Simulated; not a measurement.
We consider cubic perovskite BaTiO3 (cubic high-temperature phase), described by PBEsol (PAW).

Settings: plane-wave cutoff 560 eV, 6×6×6 k mesh, perturbation theory, no spin polarisation, scalar-relativistic PAW data made under PBE.

Computed at the level's own relaxed cell.

Harmonic phonon frequencies (cm⁻¹; i marks an imaginary mode; at Γ without the LO shift):

```csv
q point,frequencies
Γ,192i 192i 192i 0 0 0 173 173 173 279 279 279 467 467 467
X,154i 154i 108 108 151 197 197 276 322 333 333 434 434 521 657
M,125i 107 108 108 203 279 279 346 346 353 396 440 440 464 713
R,132 132 132 179 179 179 359 359 396 396 396 420 420 420 748
```

Imaginary modes appear, so the structure is dynamically unstable at this level.

Note: the relaxation could not lower the start's symmetry, so the cell can be a saddle point above a distorted one; the run finds an imaginary mode (192i cm⁻¹), so the cell is a saddle point at this level.

The program is a code for electronic structure.
